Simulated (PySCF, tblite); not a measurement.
# H₃O₂+: changes of charge, part 3 of 3

tblite 0.8.0 and PySCF 2.14.0. Atoms count from 0.

## 22. Single point (H₃O₂+): wavefunction

Geometry: PBE0-D3(BJ)/def2-SVP, that of another charge or spin state.

What the job is given:

```
{"job": {"kind": "sp", "xc": "MP2", "basis": "jun-cc-pV(T+d)Z", "grid": 2}, "charge": 1, "multiplicity": 1}
O      0.798252     0.604065     0.827521
O     -0.642448    -0.480293    -0.690854
H      1.093694     1.046070     0.011980
H     -1.121417    -0.040192     0.022934
H     -0.110148    -1.123910    -0.206708
```

Method: wavefunction single point, frozen core, gas phase.

The program printed:

```text
final grid: 38536 points
cycle   1  E = -150.8897293832  dE =  9.516e-02  |g| = 4.775e-01  |ddm| = 1.210e+00
cycle   2  E = -150.9573812577  dE = -6.765e-02  |g| = 2.008e-01  |ddm| = 3.875e-01
cycle   3  E = -150.9647273966  dE = -7.346e-03  |g| = 8.585e-02  |ddm| = 1.124e-01
cycle   4  E = -150.9676033649  dE = -2.876e-03  |g| = 6.827e-02  |ddm| = 7.696e-02
cycle   5  E = -150.9688823378  dE = -1.279e-03  |g| = 2.123e-02  |ddm| = 3.750e-02
cycle   6  E = -150.9692862652  dE = -4.039e-04  |g| = 1.110e-02  |ddm| = 3.294e-02
cycle   7  E = -150.9693755725  dE = -8.931e-05  |g| = 3.264e-03  |ddm| = 1.789e-02
cycle   8  E = -150.9693852821  dE = -9.710e-06  |g| = 8.996e-04  |ddm| = 6.145e-03
cycle   9  E = -150.9693865613  dE = -1.279e-06  |g| = 5.147e-04  |ddm| = 1.658e-03
cycle  10  E = -150.9693870677  dE = -5.063e-07  |g| = 2.387e-04  |ddm| = 1.228e-03
cycle  11  E = -150.9693871958  dE = -1.281e-07  |g| = 8.537e-05  |ddm| = 7.839e-04
cycle  12  E = -150.9693872082  dE = -1.243e-08  |g| = 3.552e-05  |ddm| = 1.930e-04
cycle  13  E = -150.9693872106  dE = -2.350e-09  |g| = 1.127e-05  |ddm| = 9.124e-05
converged SCF energy = -150.9693872106
E(HF, exact integrals) = -150.9694051076
E(MP2) = -151.4627798246
```

Run time: 2.5 s. Hardware: 1 thread of Arm Neoverse V1, shared host; peak memory 0.66 GiB.

## 23. Single point (H3O2 radical, O.[OH]): wavefunction

Geometry: PBE0-D3(BJ)/def2-SVP.

What the job is given:

```
{"job": {"kind": "sp", "xc": "MP2", "basis": "jun-cc-pV(T+d)Z", "grid": 2}, "charge": 0, "multiplicity": 2}
O      0.798252     0.604065     0.827521
O     -0.642448    -0.480293    -0.690854
H      1.093694     1.046070     0.011980
H     -1.121417    -0.040192     0.022934
H     -0.110148    -1.123910    -0.206708
```

Method: wavefunction single point, frozen core, gas phase.

The program printed:

```text
final grid: 38536 points
cycle   1  E = -151.4494822697  dE = -7.629e-02  |g| = 2.340e-01  |ddm| = 3.371e-01
cycle   2  E = -151.4694553653  dE = -1.997e-02  |g| = 1.217e-01  |ddm| = 1.550e-01
cycle   3  E = -151.4751697964  dE = -5.714e-03  |g| = 3.098e-02  |ddm| = 5.314e-02
cycle   4  E = -151.4766695252  dE = -1.500e-03  |g| = 1.005e-02  |ddm| = 4.535e-02
cycle   5  E = -151.4767483314  dE = -7.881e-05  |g| = 5.406e-03  |ddm| = 7.133e-03
cycle   6  E = -151.4767869621  dE = -3.863e-05  |g| = 1.827e-03  |ddm| = 6.733e-03
cycle   7  E = -151.4767932270  dE = -6.265e-06  |g| = 6.661e-04  |ddm| = 3.222e-03
cycle   8  E = -151.4767940360  dE = -8.090e-07  |g| = 2.543e-04  |ddm| = 1.265e-03
cycle   9  E = -151.4767941546  dE = -1.185e-07  |g| = 1.038e-04  |ddm| = 4.539e-04
cycle  10  E = -151.4767941783  dE = -2.370e-08  |g| = 4.826e-05  |ddm| = 1.968e-04
cycle  11  E = -151.4767941853  dE = -7.054e-09  |g| = 3.938e-05  |ddm| = 7.472e-05
converged SCF energy = -151.4767941853
E(HF, exact integrals) = -151.4768528386
E(MP2) = -151.9502047372
```

It took 6.6 s on 1 thread of Arm Neoverse V1, shared host; peak memory 0.66 GiB.

## 24. Changes of charge: MP2/jun-cc-pV(T+d)Z

This step combines the energies above: geometries from PBE0-D3(BJ)/def2-SVP, zero-point and thermal terms from PBE0-D3(BJ)/def2-SVP.

What the job is given:

```
{"job": {"kind": "rx", "dirs": [-1], "geom": {"xc": "PBE0", "basis": "def2-SVP", "d3": "d3bj", "grid": 1}, "hess": 1, "level": {"xc": "MP2", "basis": "jun-cc-pV(T+d)Z"}}, "charge": 1, "multiplicity": 1}
O      0.618207     0.362187     0.591232
O     -0.318436    -0.187318    -0.323723
H      1.133042     0.953751    -0.001648
H     -1.220327     0.045569     0.008708
H     -0.194576    -1.168430    -0.309723
```

Output (the driver's rows laid out field by field):

```text
ionisation and electron attachment, MP2/jun-cc-pV(T+d)Z // PBE0-D3(BJ)/def2-SVP

row 1
  change                  reduction
  charge                  0
  multiplicity            2
  vertical_ev             5.3715
  vertical_s2             0.765
  formula                 H3O2
  smiles                  O.[OH]
  kept                    no
  pieces                  2
  point_group             Cs
  adiabatic_electronic_ev 9.4652
  adiabatic_ev            9.6281
  free_energy_ev          9.7002
  s2                      0.758
  bonds_moved             0 1 1.42 2.357; 1 4 0.989 0.965; 1 3 0.989 0.966; 0 2 0.983 0.974
  spin_on                 0 O 1.024
  charge_moved            1 O -0.524; 0 O -0.173; 4 H -0.114; 3 H -0.114
  vertical_back_ev        13.2635
  relaxation_parent_ev    3.7983
  relaxation_ion_ev       4.0937
  reorganisation_ev       7.892
```

Run time: 16 s. Hardware: 1 thread of Arm Neoverse V1, shared host; peak memory 0.66 GiB.

Energy taken up on oxidation, or given off on reduction (eV; adiabatic with zero-point energy):

```csv
change,product,vertical,adiabatic,free energy,reorganisation,⟨S²⟩
reduction (multiplicity 2),O.[OH] (rearranged),5.37,9.63,9.70,7.89,0.76
```

On reduction to multiplicity 2 charge changes most on O1 (-0.52 e), O0 (-0.17 e), H4 (-0.11 e); the spin sits on O0 (1.02); the bond O0–O1 goes from 1.420 to 2.357 Å.

## 25. Single point (H3O2+): HF/jun-cc-pV(T+d)Z

Geometry: PBE0-D3(BJ)/def2-SVP.

What the job is given:

```
{"job": {"kind": "sp", "xc": "HF", "basis": "jun-cc-pV(T+d)Z", "grid": 2}, "charge": 1, "multiplicity": 1}
O      0.618207     0.362187     0.591232
O     -0.318436    -0.187318    -0.323723
H      1.133042     0.953751    -0.001648
H     -1.220327     0.045569     0.008708
H     -0.194576    -1.168430    -0.309723
```

The program printed:

```text
final grid: 38536 points
cycle   1  E = -151.0399834074  dE =  4.765e-01  |g| = 5.503e-01  |ddm| = 1.340e+00
cycle   2  E = -151.0969437031  dE = -5.696e-02  |g| = 3.184e-01  |ddm| = 4.651e-01
cycle   3  E = -151.1111138919  dE = -1.417e-02  |g| = 6.128e-02  |ddm| = 1.352e-01
cycle   4  E = -151.1121187452  dE = -1.005e-03  |g| = 2.189e-02  |ddm| = 5.255e-02
cycle   5  E = -151.1122789759  dE = -1.602e-04  |g| = 8.089e-03  |ddm| = 1.701e-02
cycle   6  E = -151.1123169189  dE = -3.794e-05  |g| = 3.008e-03  |ddm| = 1.048e-02
cycle   7  E = -151.1123228226  dE = -5.904e-06  |g| = 7.266e-04  |ddm| = 4.894e-03
cycle   8  E = -151.1123232148  dE = -3.923e-07  |g| = 2.466e-04  |ddm| = 1.194e-03
cycle   9  E = -151.1123232734  dE = -5.855e-08  |g| = 7.056e-05  |ddm| = 5.004e-04
cycle  10  E = -151.1123232781  dE = -4.756e-09  |g| = 1.463e-05  |ddm| = 1.633e-04
converged SCF energy = -151.1123232781
```

Wall time 0.31 s (1 thread of Arm Neoverse V1, shared host); peak memory 0.46 GiB.

## 26. Single point (H3O2 radical): HF/jun-cc-pV(T+d)Z

Geometry: PBE0-D3(BJ)/def2-SVP, that of another charge or spin state.

What the job is given:

```
{"job": {"kind": "sp", "xc": "HF", "basis": "jun-cc-pV(T+d)Z", "grid": 2}, "charge": 0, "multiplicity": 2}
O      0.618207     0.362187     0.591232
O     -0.318436    -0.187318    -0.323723
H      1.133042     0.953751    -0.001648
H     -1.220327     0.045569     0.008708
H     -0.194576    -1.168430    -0.309723
```

The program printed:

```text
final grid: 38536 points
cycle   1  E = -151.2609140068  dE = -9.797e-03  |g| = 7.601e-02  |ddm| = 1.317e-01
cycle   2  E = -151.2635464122  dE = -2.632e-03  |g| = 5.143e-02  |ddm| = 1.142e+00
cycle   3  E = -151.2647667245  dE = -1.220e-03  |g| = 1.918e-02  |ddm| = 2.079e-01
cycle   4  E = -151.2660085107  dE = -1.242e-03  |g| = 1.357e-02  |ddm| = 7.514e-01
cycle   5  E = -151.2666285251  dE = -6.200e-04  |g| = 1.261e-02  |ddm| = 2.951e-01
cycle   6  E = -151.2672093152  dE = -5.808e-04  |g| = 1.113e-02  |ddm| = 1.799e-01
cycle   7  E = -151.2686635506  dE = -1.454e-03  |g| = 1.005e-02  |ddm| = 4.079e-01
cycle   8  E = -151.2693032480  dE = -6.397e-04  |g| = 9.317e-03  |ddm| = 1.664e-01
cycle   9  E = -151.2704237607  dE = -1.121e-03  |g| = 9.527e-03  |ddm| = 3.883e-01
cycle  10  E = -151.2707675852  dE = -3.438e-04  |g| = 9.223e-03  |ddm| = 9.682e-02
cycle  11  E = -151.2720211722  dE = -1.254e-03  |g| = 9.347e-03  |ddm| = 5.314e-01
cycle  12  E = -151.2725087557  dE = -4.876e-04  |g| = 8.778e-03  |ddm| = 1.122e-01
cycle  13  E = -151.2735125757  dE = -1.004e-03  |g| = 2.890e-02  |ddm| = 1.088e+00
cycle  14  E = -151.2733454045  dE =  1.672e-04  |g| = 6.404e-03  |ddm| = 7.065e-01
cycle  15  E = -151.2739373289  dE = -5.919e-04  |g| = 3.711e-03  |ddm| = 4.214e-01
cycle  16  E = -151.2739983895  dE = -6.106e-05  |g| = 2.449e-03  |ddm| = 1.615e-01
cycle  17  E = -151.2740025048  dE = -4.115e-06  |g| = 3.695e-04  |ddm| = 4.417e-02
cycle  18  E = -151.2740031619  dE = -6.571e-07  |g| = 5.454e-04  |ddm| = 2.362e-02
cycle  19  E = -151.2740034804  dE = -3.185e-07  |g| = 6.739e-05  |ddm| = 1.106e-02
cycle  20  E = -151.2740034842  dE = -3.770e-09  |g| = 7.529e-05  |ddm| = 2.918e-03
converged SCF energy = -151.2740034842
```

Run time: 0.7 s. Hardware: 1 thread of Arm Neoverse V1, shared host; peak memory 0.46 GiB.

## 27. Single point (H3O2+): HF/jun-cc-pV(T+d)Z

Geometry: PBE0-D3(BJ)/def2-SVP, that of another charge or spin state.

What the job is given:

```
{"job": {"kind": "sp", "xc": "HF", "basis": "jun-cc-pV(T+d)Z", "grid": 2}, "charge": 1, "multiplicity": 1}
O      0.798252     0.604065     0.827521
O     -0.642448    -0.480293    -0.690854
H      1.093694     1.046070     0.011980
H     -1.121417    -0.040192     0.022934
H     -0.110148    -1.123910    -0.206708
```

The program printed:

```text
final grid: 38536 points
cycle   1  E = -150.8897293832  dE =  9.516e-02  |g| = 4.775e-01  |ddm| = 1.210e+00
cycle   2  E = -150.9573812577  dE = -6.765e-02  |g| = 2.008e-01  |ddm| = 3.875e-01
cycle   3  E = -150.9647273966  dE = -7.346e-03  |g| = 8.585e-02  |ddm| = 1.124e-01
cycle   4  E = -150.9676033649  dE = -2.876e-03  |g| = 6.827e-02  |ddm| = 7.696e-02
cycle   5  E = -150.9688823378  dE = -1.279e-03  |g| = 2.123e-02  |ddm| = 3.750e-02
cycle   6  E = -150.9692862652  dE = -4.039e-04  |g| = 1.110e-02  |ddm| = 3.294e-02
cycle   7  E = -150.9693755725  dE = -8.931e-05  |g| = 3.264e-03  |ddm| = 1.789e-02
cycle   8  E = -150.9693852821  dE = -9.710e-06  |g| = 8.996e-04  |ddm| = 6.145e-03
cycle   9  E = -150.9693865613  dE = -1.279e-06  |g| = 5.147e-04  |ddm| = 1.658e-03
cycle  10  E = -150.9693870677  dE = -5.063e-07  |g| = 2.387e-04  |ddm| = 1.228e-03
cycle  11  E = -150.9693871958  dE = -1.281e-07  |g| = 8.537e-05  |ddm| = 7.839e-04
cycle  12  E = -150.9693872082  dE = -1.243e-08  |g| = 3.552e-05  |ddm| = 1.930e-04
cycle  13  E = -150.9693872106  dE = -2.350e-09  |g| = 1.127e-05  |ddm| = 9.124e-05
converged SCF energy = -150.9693872106
```

It took 0.37 s on 1 thread of Arm Neoverse V1, shared host; peak memory 0.46 GiB.

## 28. Single point (H₃O₂ radical, O.[OH]): HF/jun-cc-pV(T+d)Z

Geometry: PBE0-D3(BJ)/def2-SVP.

What the job is given:

```
{"job": {"kind": "sp", "xc": "HF", "basis": "jun-cc-pV(T+d)Z", "grid": 2}, "charge": 0, "multiplicity": 2}
O      0.798252     0.604065     0.827521
O     -0.642448    -0.480293    -0.690854
H      1.093694     1.046070     0.011980
H     -1.121417    -0.040192     0.022934
H     -0.110148    -1.123910    -0.206708
```

The program printed:

```text
final grid: 38536 points
cycle   1  E = -151.4494822697  dE = -7.629e-02  |g| = 2.340e-01  |ddm| = 3.371e-01
cycle   2  E = -151.4694553653  dE = -1.997e-02  |g| = 1.217e-01  |ddm| = 1.550e-01
cycle   3  E = -151.4751697964  dE = -5.714e-03  |g| = 3.098e-02  |ddm| = 5.314e-02
cycle   4  E = -151.4766695252  dE = -1.500e-03  |g| = 1.005e-02  |ddm| = 4.535e-02
cycle   5  E = -151.4767483314  dE = -7.881e-05  |g| = 5.406e-03  |ddm| = 7.133e-03
cycle   6  E = -151.4767869621  dE = -3.863e-05  |g| = 1.827e-03  |ddm| = 6.733e-03
cycle   7  E = -151.4767932270  dE = -6.265e-06  |g| = 6.661e-04  |ddm| = 3.222e-03
cycle   8  E = -151.4767940360  dE = -8.090e-07  |g| = 2.543e-04  |ddm| = 1.265e-03
cycle   9  E = -151.4767941546  dE = -1.185e-07  |g| = 1.038e-04  |ddm| = 4.539e-04
cycle  10  E = -151.4767941783  dE = -2.370e-08  |g| = 4.826e-05  |ddm| = 1.968e-04
cycle  11  E = -151.4767941853  dE = -7.054e-09  |g| = 3.938e-05  |ddm| = 7.472e-05
converged SCF energy = -151.4767941853
```

It took 0.44 s on 1 thread of Arm Neoverse V1, shared host; peak memory 0.46 GiB.

## 29. Changes of charge: HF/jun-cc-pV(T+d)Z

This step combines the energies above: geometries from PBE0-D3(BJ)/def2-SVP, zero-point and thermal terms from PBE0-D3(BJ)/def2-SVP.

What the job is given:

```
{"job": {"kind": "rx", "dirs": [-1], "geom": {"xc": "PBE0", "basis": "def2-SVP", "d3": "d3bj", "grid": 1}, "hess": 1, "level": {"xc": "HF", "basis": "jun-cc-pV(T+d)Z"}}, "charge": 1, "multiplicity": 1}
O      0.618207     0.362187     0.591232
O     -0.318436    -0.187318    -0.323723
H      1.133042     0.953751    -0.001648
H     -1.220327     0.045569     0.008708
H     -0.194576    -1.168430    -0.309723
```

Output (the driver's rows laid out field by field):

```text
ionisation and electron attachment, HF/jun-cc-pV(T+d)Z // PBE0-D3(BJ)/def2-SVP

row 1
  change                  reduction
  charge                  0
  multiplicity            2
  vertical_ev             4.3995
  vertical_s2             0.765
  formula                 H3O2
  smiles                  O.[OH]
  kept                    no
  pieces                  2
  point_group             Cs
  adiabatic_electronic_ev 9.9178
  adiabatic_ev            10.0807
  free_energy_ev          10.1528
  s2                      0.758
  bonds_moved             0 1 1.42 2.357; 1 4 0.989 0.965; 1 3 0.989 0.966; 0 2 0.983 0.974
  spin_on                 0 O 1.024
  charge_moved            1 O -0.524; 0 O -0.173; 4 H -0.114; 3 H -0.114
  vertical_back_ev        13.8072
  relaxation_parent_ev    3.8895
  relaxation_ion_ev       5.5182
  reorganisation_ev       9.4077
```

Run time: 2 s. Hardware: 1 thread of Arm Neoverse V1, shared host; peak memory 0.46 GiB.

Energy taken up on oxidation, or given off on reduction (eV; adiabatic with zero-point energy):

```csv
change,product,vertical,adiabatic,free energy,reorganisation,⟨S²⟩
reduction (multiplicity 2),O.[OH] (rearranged),4.40,10.08,10.15,9.41,0.76
```

On reduction to multiplicity 2 charge changes most on O1 (-0.52 e), O0 (-0.17 e), H4 (-0.11 e); the spin sits on O0 (1.02); the bond O0–O1 goes from 1.420 to 2.357 Å.

## 30. What came out

This closing draws on all 3 parts.

| quantity | value |
| --- | --- |
| strongest single infrared mode (GFN2-xTB) | 1052 cm⁻¹, 413 km/mol |
| zero-point energy (GFN2-xTB) | 21.7 kcal/mol |
| point group | Cs |
| rotational constants (main isotopes) | 198.41, 24.86, 24.73 GHz |
| energy given off on adding an electron (M06-2X/ma-def2-TZVP) | vertical 5.28 eV, adiabatic 9.71 eV |
| energy given off on adding an electron (CCSD(T)/jun-cc-pV(T+d)Z) | vertical 5.33 eV, adiabatic 9.75 eV |
| energy given off on adding an electron (MP2/jun-cc-pV(T+d)Z) | vertical 5.37 eV, adiabatic 9.63 eV |
| energy given off on adding an electron (HF/jun-cc-pV(T+d)Z) | vertical 4.40 eV, adiabatic 10.08 eV |

No mode is imaginary among the 9: a minimum at this level. Unscaled tight-binding wavenumbers are off by several per cent, some by more. Its intensities can rank the bands wrongly. Over 4 steps the energy fell by 0.064 eV; of the close pairs, O1–H4 changed most, 1.001 to 0.989 Å (PBE0/def2-SVP). At M06-2X/ma-def2-TZVP, relaxation with the zero-point term after reduction moves the energy given off from 5.28 eV (vertical) to 9.71 eV (adiabatic, with zero-point energy).
